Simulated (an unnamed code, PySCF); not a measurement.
Molecule: C$_{4}$H$_{5}$N, net charge 0, singlet state. 
Structure (B3LYP-D3(BJ)/def2-TZVP (unnamed code) minimum search):
```
C
C 1 1.3237
H 2 1.0818 1 121.31
H 2 1.0839 3 116.92 1 -179.95
H 1 1.0845 2 120.50 3 -0.64
C 1 1.5080 5 115.79 2 -179.68
H 6 1.0919 1 110.55 5 -178.15
H 6 1.0950 7 107.17 1 120.20
C 6 1.4621 7 108.75 8 116.05
N 9 1.1496 8 149.92 6 178.33
```
Charge 0, spin multiplicity 1.


Property: enthalpy of formation at 298 K (from the atomisation energy, B3LYP-D3(BJ)/def2-TZVP harmonic zero-point and thermal terms from PySCF, and the atoms' enthalpies of formation in the G2/97 table; no spin-orbit terms, and no core term in the frozen-core levels), in kcal/mol. Correlated levels leave the core frozen unless marked. Open shells are spin-unrestricted. Spin-orbit coupling is left out. Non-relativistic. The coupled-cluster limit lacks core correlation, which all-electron functionals hold. CBS(X,Y): correlation extrapolated as X^-3; Hartree-Fock from the larger set. [CCSD(T)-MP2]/basis is that difference in the basis named.

Measured: 38.2 kcal/mol (CRC Handbook, as tabulated in the package chemicals); it holds spin-orbit and relativistic effects, and any other conformers, which these rows lack, and core correlation, which the frozen-core levels lack. This is an older compilation, not checked against later work.

Question: Rank these levels by their absolute error against the measured value, smallest first: CCSD/6-31G (unnamed code); RI-MP2/CBS(aug-cc-pVTZ,aug-cc-pVQZ)+[CCSD(T)-MP2]/aug-cc-pVDZ (unnamed code); RI-MP2/CBS(aug-cc-pVTZ,aug-cc-pVQZ)+[CCSD(T)-MP2]/aug-cc-pVTZ (unnamed code); B2PLYP/def2-TZVPD (unnamed code); PBE/def2-TZVPD (unnamed code).

Answer: RI-MP2/CBS(aug-cc-pVTZ,aug-cc-pVQZ)+[CCSD(T)-MP2]/aug-cc-pVTZ (43.5 kcal/mol, error 5.3), RI-MP2/CBS(aug-cc-pVTZ,aug-cc-pVQZ)+[CCSD(T)-MP2]/aug-cc-pVDZ (46.3 kcal/mol, error 8.1), B2PLYP/def2-TZVPD (49.5 kcal/mol, error 11.3), PBE/def2-TZVPD (9.8 kcal/mol, error -28.4), CCSD/6-31G (192.3 kcal/mol, error 154.1)
